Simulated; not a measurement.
Ideal-gas functions of `[CH2][SiH2]O` radical at 500 K and 1 bar, from a frequency run at PBE0-D4/def2-TZVP.

Molar mass 61.14 g/mol, point group C1 (symmetry number 1), electronic degeneracy 2, moments of inertia 24.19, 73.034, 88.83 u Å². Harmonic wavenumbers (cm⁻¹, unscaled): 115, 215, 284, 505, 609, 702, 745, 791, 841, 907, 933, 959, 1390, 2198, 2225, 3139, 3234, 3923.

Use S(trans) = R[1.5 ln M + 2.5 ln T − 1.1517]; rotational temperatures θ = 24.2544 K / I; S(rot) = R[ln(√π/σ · √(T³/θAθBθC)) + 1.5]; for each mode x = 1.438777 ν̃/T, S = R[x/(eˣ − 1) − ln(1 − e⁻ˣ)] and H = RT x/(eˣ − 1); 1 cm⁻¹ = 0.0119627 kJ/mol; R = 8.31446 J/(mol·K).

By hand: the entropy, in J/(mol·K).

Translation 170.9. Rotation: θ = 1.0027, 0.3321, 0.273 K, giving 104.7. Vibration, mode by mode: 17.55, 12.44, 10.22, 5.90, 4.64, 3.75, 3.40, 3.07, 2.74, 2.36, 2.22, 2.09, 0.77, 0.11, 0.10, 0.01, 0.01, 0.00, in all 71.4. Electronic 5.8. Sum 352.8 J/(mol·K).

By hand: H − E and G − E in kJ/mol, counted from the electronic energy.

Zero-point energy ½ × 23715 × 0.0119627 = 141.8; thermal vibration 20.0; translation, rotation and pV give 4 RT = 16.6. H − E = 178.4 kJ/mol, and G − E = 178.4 − 500 × 352.8/1000 = 2.0 kJ/mol.

Vibration gives 20 % of the entropy, 17.5 J/(mol·K) of it from the mode under 150 cm⁻¹: soft modes count most, and the harmonic formula is weakest for them. The sum counts one conformer and one mirror image; others add a mixing term.

Wall-clock times of runs on this molecule (8 atoms): PBE0-D4/def2-TZVP relaxation, 21 s; PBE0-D4/def2-TZVP vibrational analysis, 63 s. They ran on 2 threads (processor not recorded). The program was a development build.
